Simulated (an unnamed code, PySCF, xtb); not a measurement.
Homolysis of single bonds, series B Cl-I. All species are isolated molecules in the gas phase. Strings in code marks are SMILES. In the def2 sets, heavy atoms carry core potentials. Quantity: homolytic bond dissociation enthalpy at 298 K (no spin–orbit term). Enthalpy corrections at 298 K come from GFN2-xTB frequencies (xtb). Level 1: PBE-D3(BJ)/def2-TZVP // PBE0-D3(BJ)/def2-TZVP (PySCF). Level 2: frozen-core CCSD(T)/def2-TZVPP // PBE0-D3(BJ)/def2-TZVP (unnamed code).

```
case                                                   level 1 (kcal/mol)  level 2 (kcal/mol)
-----------------------------------------------------  ------------------  ------------------
I–B bond of `IB(I)I`, giving `I[B]I` and `[I]`                       84.5            withheld
B–I bond of `ClB(I)I`, giving `Cl[B]I` and `[I]`                     85.6                83.6
B–I bond of `ClB(Cl)I`, giving `Cl[B]Cl` and `[I]`                   87.1                85.1
Cl–B bond of `ClB(I)I`, giving `I[B]I` and `[Cl]`                   116.1               112.2
Cl–B bond of `ClB(Cl)I`, giving `Cl[B]I` and `[Cl]`                 117.7               114.2
Cl–B bond of `ClB(Cl)Cl`, giving `Cl[B]Cl` and `[Cl]`               119.7               116.5
```

Q: Fit level 2 = a + b·x to the 5 complete rows by least squares, with x = level 1 in kcal/mol. Give a, b and the rms residual, and predict the withheld value.

A: Means of the 5 rows: x̄ = 105.24, ȳ = 102.32 kcal/mol. Σ(x − x̄)² = 1197.1 and Σ(x − x̄)(y − ȳ) = 1140.4, so b = 0.953 and a = ȳ − b·x̄ = 2.03 kcal/mol. The rms residual is 0.28 kcal/mol. At x = 84.5 the line gives 82.6 kcal/mol, outside the range of the fitted rows. The run for I–B bond of `IB(I)I`, giving `I[B]I` and `[I]` gave 82.4 kcal/mol, so the line is off by 0.2 kcal/mol, within twice the rms residual.

Codes: unnamed code, PySCF, xtb.
